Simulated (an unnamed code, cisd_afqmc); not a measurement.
Reaction: CH3F (fluoromethane, SMILES CF) → CH3 (SMILES [CH3], doublet) + F (doublet) (the C-F bond breaks)
Each species at its own B3LYP-D3(BJ)/def2-TZVP minimum (unnamed code).

Wanted: bond dissociation energy (enthalpy at 298 K, B3LYP-D3(BJ) rigid-rotor harmonic-oscillator terms), in kcal/mol. Open shells are spin-unrestricted; no spin-orbit coupling. Cores are frozen in correlated methods. Rows without X2C or -DK are non-relativistic. AFQMC/CISD: phaseless, guided by CISD from CCSD amplitudes; bars are statistical, one sigma. Outlying blocks are dropped, and bars are widened where a walk drifts. Over all cases where full CI ran beside it in this data, AFQMC minus full CI had a median of +0.1 mEh and passed +0.4 mEh in a tenth of the cases. CBS(X,Y): correlation extrapolated as X^-3, Hartree-Fock from the larger set (Q,5: extrapolated as (X+1)exp(-9√X)). A bracket is a step between two methods taken in the basis named. The functionals are non-relativistic, so their misses hold any scalar relativity. 'core' is core correlation in cc-pwCVTZ, 'X2C' scalar relativity in cc-pVTZ-DK, both at CCSD(T).

From measured enthalpies of formation at 298 K: 110.5 kcal/mol (Active Thermochemical Tables 1.112 (ions: stationary electron), as tabulated in the package chemicals). The calculations leave out spin-orbit terms.

```csv
level,program,bond dissociation energy (kcal/mol),error against that value
HF/cc-pVDZ,unnamed code,62.0,-48.5
B3LYP/def2-TZVPD,unnamed code,107.8,-2.7
CCSD/cc-pVTZ,unnamed code,103.4,-7.1
CCSD(T)/cc-pVQZ,unnamed code,109.0,-1.5
CCSDT(Q)/cc-pVTZ,unnamed code,106.4,-4.1
AFQMC/CISD/cc-pVTZ,cisd_afqmc,106.2 ± 0.3,-4.3
"CCSD(T)/CBS(cc-pVQZ,cc-pV5Z) + [AFQMC/CISD - CCSD(T)]/cc-pVTZ + core + X2C",unnamed code + cisd_afqmc,110.6 ± 0.3,0.1
"CCSD(T)/CBS(cc-pVQZ,cc-pV5Z) + [CCSDT(Q) - CCSD(T)]/cc-pVTZ + [CCSDTQ - CCSDT(Q)]/cc-pVDZ + core + X2C",unnamed code,110.8,0.3
```
